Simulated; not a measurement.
Species: C4H10N, net charge 0, doublet state. It need not be the lowest isomer of its formula. 
Coordinates optimised at B3LYP-D3(BJ)/def2-TZVP:
```
N
H 1 1.0100
C 1 1.3881 2 113.42
H 3 1.0818 1 115.44 2 174.32
C 1 1.4576 2 113.32 3 141.14
H 5 1.0914 1 107.24 2 30.10
H 5 1.0994 6 107.24 1 119.19
C 3 1.4874 4 119.40 1 -149.64
H 8 1.0903 3 110.71 4 -38.07
H 8 1.0964 9 107.43 3 121.97
H 8 1.1019 9 107.44 10 114.37
C 5 1.5240 6 109.25 7 118.64
H 12 1.0906 5 111.54 6 -177.66
H 12 1.0910 13 108.13 5 121.70
H 12 1.0916 13 107.64 14 117.31
```
Charge 0, spin multiplicity 2.


Property: enthalpy of formation at 298 K (from the atomisation energy, B3LYP-D3(BJ)/def2-TZVP harmonic zero-point and thermal terms from the program, and the atoms' enthalpies of formation in the G2/97 table; no spin-orbit terms, and no core term in the frozen-core levels), in kcal/mol. Cores are frozen in the correlated levels unless marked. UHF or UKS for open shells. Spin-orbit coupling is left out. No relativistic terms. The coupled-cluster limit lacks core correlation, which all-electron functionals hold. CBS(X,Y): correlation extrapolated as X^-3; Hartree-Fock from the larger set.

| level | program | enthalpy of formation at 298 K (kcal/mol) |
|---|---|---|
| PBE-D3(BJ)/def2-TZVPD | unnamed code + dftd3 | -9.2 |
| PBE-D4/def2-TZVPD | unnamed code + dftd4 | -8.7 |

Q: Estimate the value at CCSD(T)/CBS(cc-pVTZ,cc-pVQZ) as computed with an electronic-structure code.

A: 26.0 kcal/mol, so PBE-D4/def2-TZVPD differs from it by -34.7 kcal/mol.
